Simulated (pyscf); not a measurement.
Thermochemistry of product channels of `[CH2]=[C]=[CH2]` + `[CH3]` [doublet] on the doublet surface, in kJ/mol, from ωB97M-D3(BJ)/def2-TZVP energies (ideal gas, 1 atm, RRHO with modes under 100 cm⁻¹ raised to 100, one conformer, R ln 2 for chiral ones without a mode under 150 cm⁻¹). Optimised with ωB97X-D3(BJ)/def2-SVP in PySCF.

| products | ΔE | ΔH(298 K) | ΔG(298 K) | ΔG(900 K) |
|---|---|---|---|---|
| `[CH2]=[C][CH2][CH3]` [doublet] | ? | -100.2 | -59.9 | +24.2 |
| `[CH2][C](=[CH2])[CH3]` [doublet] | -213.3 | -195.9 | -154.5 | ? |

Q: What belongs in the gaps?

A: 
- `[CH2]=[C][CH2][CH3]` [doublet], ΔE: -120.4
- `[CH2][C](=[CH2])[CH3]` [doublet], ΔG(900 K): -69.6

The channel to H₂C=C•–CH₂–CH₃ turns unfavourable between 298 and 1200 K (ΔG from -59.9 kJ/mol to +65.4 kJ/mol).

These are energies of the channels, which say nothing of barriers. H₂C=C•–CH₂–CH₃ lies 98.3 kJ/mol over its isomer •H₂C–CH=CH–CH₃ (electronic energy, ωB97M-D3(BJ)/def2-TZVP).
